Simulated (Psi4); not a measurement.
# C2H5NO (N-methylformamide): B3LYP/6-31G(d) (Cartesian functions)

Aim: the vertical ionisation energy of C2H5NO (N-methylformamide) at B3LYP/6-31G* (Cartesian functions), from 2 runs. 

The results are computed with Psi4 1.11.

2 further runs of the same task are left out: 2 set aside as unsound or not needed.

## Step 1: The system as given

C2H5NO: 9 atoms, total charge 0, spin state singlet. As SMILES, `CNC=O`. Geometry: relaxed at PBE0-D4/def2-TZVP. This is one conformer, not always the lowest.

Bond lengths: C1–N2 1.441 Å, N2–C3 1.351 Å, C3–O4 1.209 Å, C1–H5 1.093 Å, C1–H6 1.093 Å, C1–H7 1.089 Å, N2–H8 1.005 Å, C3–H9 1.106 Å. Some angles: C1–N2–C3 122.9°, N2–C3–O4 125.5°, C1–N2–H8 119.4°, C3–N2–H8 117.6°, N2–C1–H5 111.3°, N2–C1–H6 111.3°, N2–C1–H7 107.5°, N2–C3–H9 112.0°, O4–C3–H9 122.5°, H5–C1–H6 108.9°.

## Step 2: Energy and gradient at B3LYP/6-31G(d) (Cartesian functions)

c2h5no.dat reads:

```
memory 1.6 GB

molecule system {
  0 1
  C     -0.320000     0.595900    -0.882400
  N     -0.338700    -0.404500     0.154300
  C      0.657300    -0.546900     1.055200
  O      1.660900     0.125800     1.103700
  H     -0.361800     0.139400    -1.874400
  H     -1.155500     1.292800    -0.777800
  H      0.613100     1.148900    -0.787900
  H     -1.123200    -1.028900     0.223800
  H      0.456500    -1.368700     1.768300
  symmetry c1
}

set globals {
  puream               false
  e_convergence        1e-09
  d_convergence        1e-08
  scf_type             pk
  dft_radial_points    99
  dft_spherical_points 590
}

gradient("b3lyp/6-31G*")
```

Launch:

```bash
$ psi4 -i c2h5no.dat -o c2h5no.out -n 1
```

c2h5no.out:

```text
[...]
  Running in c1 symmetry.
[...]
  Nuclear repulsion =  122.004319125453534
[...]
  Multiplicity = 1
[...]
  Nalpha       = 16
  Nbeta        = 16
[...]
    Number of basis functions: 70
[...]
   @RKS iter   1:  -208.93173428793460   -1.99577e-01   1.11093e-02 ADIIS/DIIS
[...]
   @RKS iter  12:  -209.19996642171910   -1.05160e-12   2.32051e-09 DIIS
[...]
    Orbital Energies [Eh]
    ---------------------
    Doubly Occupied:
       1A    -19.110807     2A    -14.365403     3A    -10.279542
       4A    -10.219200     5A     -1.033268     6A     -0.927196
       7A     -0.719861     8A     -0.595139     9A     -0.546089
      10A     -0.458702    11A     -0.454430    12A     -0.410881
      13A     -0.392045    14A     -0.379626    15A     -0.254704
      16A     -0.251289
[...]
  @RKS Final Energy:  -209.19996642171910
   => Energetics <=
    Nuclear Repulsion Energy =            122.0043191254535344
    One-Electron Energy =                -525.1959460925272651
    Two-Electron Energy =                 216.8388389162135468
    DFT Exchange-Correlation Energy =     -22.8471783708589271
    Empirical Dispersion Energy =           0.0000000000000000
    VV10 Nonlocal Energy =                  0.0000000000000000
    Total Energy =                       -209.1999664217190968
[...]
 Multipole Moments:
 ------------------------------------------------------------------------------------
     Multipole            Electronic (a.u.)      Nuclear  (a.u.)        Total (a.u.)
 ------------------------------------------------------------------------------------
 L = 1.  Multiply by 2.5417464519 to convert [e a0] to [Debye]
 Dipole X            :          2.0697048           -3.3928353           -1.3231306
 Dipole Y            :         -0.8702352            0.4024922           -0.4677430
 Dipole Z            :          2.4717838           -2.9752147           -0.5034309
 Magnitude           :                                                    1.4909395
[...]
  -Total Gradient:
     Atom            X                  Y                   Z
    ------   -----------------  -----------------  -----------------
       1       -0.000104336195    -0.003880677382     0.003956610830
       2        0.005032326768     0.002028368972     0.001733784945
       3        0.004631015820     0.008835671092    -0.005843406641
       4       -0.015434006791    -0.009741478076    -0.001358536907
       5        0.000339524945     0.000713908557     0.002431546971
       6        0.001938661976    -0.001615123391     0.000214741582
       7       -0.001321742216    -0.000611904059    -0.000323841421
       8        0.004113149327     0.002684887545     0.000244166474
       9        0.000806882258     0.001586248534    -0.001053837230
[...]
```

Run time: 14 s. Hardware: 1 thread of Intel Xeon Platinum 8559C (Emerald Rapids), shared host; peak memory 1.2 GiB.

## Step 3: The doublet cation at the same level

job.in reads:

```
memory 1.6 GB

molecule molecule1 {
  1 2
  C     -0.320000     0.595900    -0.882400
  N     -0.338700    -0.404500     0.154300
  C      0.657300    -0.546900     1.055200
  O      1.660900     0.125800     1.103700
  H     -0.361800     0.139400    -1.874400
  H     -1.155500     1.292800    -0.777800
  H      0.613100     1.148900    -0.787900
  H     -1.123200    -1.028900     0.223800
  H      0.456500    -1.368700     1.768300
  symmetry c1
}

set basis 6-31G*
set reference uks
set puream false
set e_convergence 1e-09
set d_convergence 1e-08
set scf_type pk
set dft_radial_points 99
set dft_spherical_points 590
set maxiter 200

energy_value, wavefunction = gradient('b3lyp', return_wfn=True)
oeprop(wavefunction, 'DIPOLE', 'MAYER_INDICES', 'WIBERG_LOWDIN_INDICES', title='B3LYP')
```

Launch:

```bash
$ psi4 -n 1 job.in job.out
```

job.out, shortened:

```text
[...]
  Running in c1 symmetry.
[...]
  Nuclear repulsion =  122.004319125453534
[...]
  Multiplicity = 2
[...]
  Nalpha       = 16
  Nbeta        = 15
[...]
    Number of basis functions: 70
[...]
   @UKS iter   1:  -208.70096781114813    3.11895e-02   8.06731e-03 DIIS/ADIIS
[...]
   @UKS iter  21:  -208.84543143498263   -6.05553e-10   5.90919e-09 DIIS
[...]
   @S^2 Observed:                7.759948466E-01
[...]
  @UKS Final Energy:  -208.84543143498263
   => Energetics <=
    Nuclear Repulsion Energy =            122.0043191254535344
    One-Electron Energy =                -516.0935010139738779
    Two-Electron Energy =                 207.7893131689298514
    DFT Exchange-Correlation Energy =     -22.5455627153921583
    Empirical Dispersion Energy =           0.0000000000000000
    VV10 Nonlocal Energy =                  0.0000000000000000
    Total Energy =                       -208.8454314349826291
[...]
  -Total Gradient:
     Atom            X                  Y                   Z
    ------   -----------------  -----------------  -----------------
       1       -0.016063084718    -0.005723798265    -0.003761016935
       2        0.006638823799    -0.030064910906     0.034531740488
       3        0.001850934697     0.043957020096    -0.045066447208
       4       -0.017955432480    -0.022536561859     0.010558074108
       5        0.005615253797     0.005699553243     0.003767706484
       6        0.009132336778     0.001336998121    -0.000940266002
       7       -0.001147340848    -0.001466679234     0.000482109257
       8        0.014400520251     0.011826691635    -0.001158930769
       9       -0.002470264097    -0.003028844357     0.001588914823
[...]
 Multipole Moments:
 ------------------------------------------------------------------------------------
     Multipole            Electronic (a.u.)      Nuclear  (a.u.)        Total (a.u.)
 ------------------------------------------------------------------------------------
 L = 1.  Multiply by 2.5417464519 to convert [e a0] to [Debye]
 Dipole X            :          1.7033192           -3.3928353           -1.6895162
 Dipole Y            :         -0.9717639            0.4024922           -0.5692717
 Dipole Z            :          2.3075291           -2.9752147           -0.6676856
 Magnitude           :                                                    1.9037697
[...]
```

Run time: 31 s. Hardware: 1 thread of Intel Xeon Platinum 8559C (Emerald Rapids), shared host; peak memory 1.2 GiB.

## Step 4: What came out

At B3LYP/6-31G* (Cartesian functions):

```
                                          quantity          value
                      singlet C2H5NO: total energy  -209.19997 Eh
                     singlet C2H5NO: dipole moment         3.79 D
                       singlet C2H5NO: HOMO energy       -6.84 eV
                       singlet C2H5NO: LUMO energy        1.01 eV
                     singlet C2H5NO: HOMO–LUMO gap        7.85 eV
          singlet C2H5NO: largest force on an atom     0.941 eV/Å
                      doublet cation: total energy  -208.84543 Eh
doublet cation: HOMO energy (highest over α and β)      -14.49 eV
 doublet cation: LUMO energy (lowest over α and β)      -12.34 eV
                              doublet cation: ⟨S²⟩          0.776
          doublet cation: largest force on an atom     3.239 eV/Å
vertical ionisation energy (to the doublet cation)       9.647 eV
```

What this shows: Removing an electron at fixed nuclei costs 9.65 eV (222 kcal/mol). The largest force (singlet C2H5NO) is 0.94 eV/Å: the shape isn't a stationary point for this species at this level. −ε(HOMO) before ionisation, 6.84 eV, is 2.81 eV below this ionisation energy.
